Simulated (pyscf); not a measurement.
ammonia (NH₃) + HN=SiH₂ → H₂N–NH–SiH₃, an addition across a multiple bond or ene-type step (singlet surface; H–N broken, N–N, H–Si formed). Single points on ωB97X-D3(BJ)/def2-SVP structures (PySCF, gas phase). MP2 and CC: frozen core, UHF for open shells. ΔMP2 is the change of the MP2 total energy from the triple- to the quadruple-zeta basis. Energies in kJ/mol from the separated reactants.

Small-basis levels: PySCF, no dispersion term, spherical d functions. 

Question: Quick HF/6-31G* single points give ΔE‡ = 513.8 kJ/mol and ΔE = -80.7 kJ/mol. What does CCSD(T)/def2-TZVPP + ΔMP2(QZVPP) give, and how far is the quick result from it?

Answer: CCSD(T)/def2-TZVPP + ΔMP2(QZVPP) gives ΔE‡ = 362.3 kJ/mol and ΔE = -30.0 kJ/mol. HF/6-31G* lies 151.5 kJ/mol over it in the barrier and 50.7 kJ/mol under it in the reaction energy, so on this step it does not hold to within 12.6 kJ/mol. CCSD(T)/def2-TZVPP + ΔMP2(QZVPP) has limits of its own. On the reactant side the descent ends in an adduct with a N–Si contact (not fully relaxed), 88.2 kJ/mol under the separated species and 500.5 kJ/mol under the saddle at ωB97X-D3(BJ)/def2-TZVP. At ωB97X-D3(BJ)/def2-TZVP the barrier from the zero used here is 412.3 kJ/mol. The same reactants have a lower exit, to H₂N–SiH₂–NH₂ (barrier -65.0 kJ/mol at ωB97M-D3(BJ)/def2-TZVP, against +410.4 kJ/mol here). HN=SiH₂ lies 76.0 kJ/mol over its isomer H₂N–SiH: [singlet] (electronic energy, ωB97M-D3(BJ)/def2-TZVP). H₂N–NH–SiH₃ lies 240.0 kJ/mol over its isomer H₂N–SiH₂–NH₂ (electronic energy, ωB97M-D3(BJ)/def2-TZVP). One saddle was located; it need not be the lowest between these sides. One closed-shell reference is unstable to symmetry breaking; treat the single-reference values with care. The CCSD(T) − MP2 part came from the unnamed code, without density fitting, on the same reference. The largest closed-shell T1 diagnostic is 0.056, which may signal static correlation.
